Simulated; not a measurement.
Input (CCSD(T)/aug-cc-pV(D+d)Z): A basis named .json is the Basis Set Exchange file of that set.

Input:
```yaml
crystal:
  periodic: [false, false, false]
  atoms:
    - {symbol: Al, position_ang: [-0.08848961, 0.15669812, 0.36540634]}
    - {symbol: F, position_ang: [-1.32578174, -0.90602136, -0.15113852]}
    - {symbol: F, position_ang: [0.07325047, 1.39829894, -0.80050560]}
    - {symbol: F, position_ang: [1.38034959, -0.71861932, 0.42383495]}
basis:
  gaussian:
    orbitals: aug-cc-pV_D+d_Z.json
total_charge: -1
magnetization: {spin_polarized: true, initial_magnetization: 1}
correlation: {method: ccsd_t, electrons: outside_noble_gas}
output: {forces: true}
```

Output:

```
WARN dft: RAYON_NUM_THREADS=1 ignored (pool sized by the plan → 1); use --threads N
Functional definition: HF
integrals: 0.21 GiB planned
969 factors; integrals over basis functions are off by at most 4.2e-4 eV
mean field: 0.44 GiB planned
mean field evaluation 1: about -14707.4998 eV, gradient 1.4e1 eV
mean field evaluation 2: about -14707.5252 eV, gradient 1.4e1 eV
mean field evaluation 4: about -14708.8805 eV, gradient 2.2e0 eV
mean field evaluation 8: about -14708.9503 eV, gradient 3.1e-1 eV
mean field evaluation 16: about -14708.9520 eV, gradient 2.9e-6 eV
mean field evaluation 32: about -14705.7914 eV, gradient 1.6e0 eV
mean field evaluation 64: about -14705.8858 eV, gradient 4.7e-3 eV
mean field -14708.95202809 eV, -540.5440169465 hartree, gradient 2.9e-6 eV, S^2 0.750811; 1 other end points of the search recorded, 0 dependent functions left out
determinant -14708.95202809 eV, -540.5440169465 hartree, with singles and doubles -14727.72535750 eV, -541.2339240774 hartree
determinant -14705.91322876 eV, -540.4323431309 hartree, with singles and doubles -14724.73948167 eV, -541.1241951645 hartree
8 core orbitals not correlated
reference -14708.95202809 eV, -540.5440169465 hartree; 13, 12 occupied and 80, 81 virtual orbitals, 969 factors
densities: 1.34 GiB planned
second order -18.72794859 eV of doubles, -0.00000000 eV of singles
coupled cluster: 0.91 GiB planned
cycle   1  -18.76006744 eV  change   -2.6e-1 eV  update   3.9e-2
cycle   2  -18.81105709 eV  change   -5.1e-2 eV  update   1.1e-2
cycle   3  -18.81453532 eV  change   -3.5e-3 eV  update   7.2e-3
cycle   4  -18.81730694 eV  change   -2.8e-3 eV  update   2.0e-3
cycle   5  -18.81742644 eV  change   -1.2e-4 eV  update   9.3e-4
cycle   6  -18.81722525 eV  change    2.0e-4 eV  update   3.5e-4
cycle   7  -18.81724118 eV  change   -1.6e-5 eV  update   1.3e-4
cycle   8  -18.81724618 eV  change   -5.0e-6 eV  update   4.8e-5
cycle   9  -18.81725644 eV  change   -1.0e-5 eV  update   1.9e-5
cycle  10  -18.81726016 eV  change   -3.7e-6 eV  update   6.7e-6
cycle  11  -18.81725971 eV  change    4.5e-7 eV  update   2.6e-6
perturbative correction -0.43089289 eV, -0.0158350216 hartree
the calculation of the forces begins
Total energy: -14728.20018068 eV, -541.2513735075 hartree
Atom 0 at    -0.088490     0.156698     0.365406 Å, force    -0.017677     0.031302     0.072994 eV/Å
Atom 1 at    -1.325782    -0.906021    -0.151139 Å, force    -0.188765    -0.128586    -0.020804 eV/Å
Atom 2 at     0.073250     1.398299    -0.800506 Å, force     0.010252     0.199211    -0.113178 eV/Å
Atom 3 at     1.380350    -0.718619     0.423835 Å, force     0.196191    -0.101927     0.060988 eV/Å
Dipole moment:     0.039197    -0.069410    -0.161857 e Å
```
